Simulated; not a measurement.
Input (PBE0/def2-TZVP) for a single point on bent C2H+, run as a restricted closed-shell singlet (the cation's ground state is a triplet, which is not computed here):

Input:
```yaml
crystal:
  periodic: [false, false, false]
  atoms:
    - {symbol: C, position_ang: [0.76197714, 0.16421155, 0.12929809]}
    - {symbol: C, position_ang: [-0.50086338, -0.15732525, -0.14166660]}
    - {symbol: H, position_ang: [-1.56668253, -0.04131782, 0.07421100]}
basis:
  gaussian:
    orbitals: def2-TZVP
hamiltonian:
  xc: {name: PBE0}
total_charge: 1
```

End of the output:

```
integrals: 0.01 GiB planned
404 factors; their error is unknown
mean field: 0.11 GiB planned
mean field evaluation 1: about -2060.7280 eV, gradient 5.7e1 eV
mean field evaluation 2: about -2035.3339 eV, gradient 1.1e2 eV
mean field evaluation 4: about -2068.8413 eV, gradient 1.5e1 eV
mean field evaluation 8: about -2069.4681 eV, gradient 1.8e-1 eV
mean field evaluation 16: about -2069.4562 eV, gradient 7.9e-5 eV
mean field -2069.45618231 eV, -76.0511119721 hartree, gradient 7.0e-6 eV, S^2 0.000000; 1 other end points of the search recorded, 0 dependent functions left out
reference -2069.45620297 eV, -76.0511127314 hartree; 6, 6 occupied and 62, 62 virtual orbitals, 404 factors
Total energy: -2069.45620297 eV, -76.0511127314 hartree
```
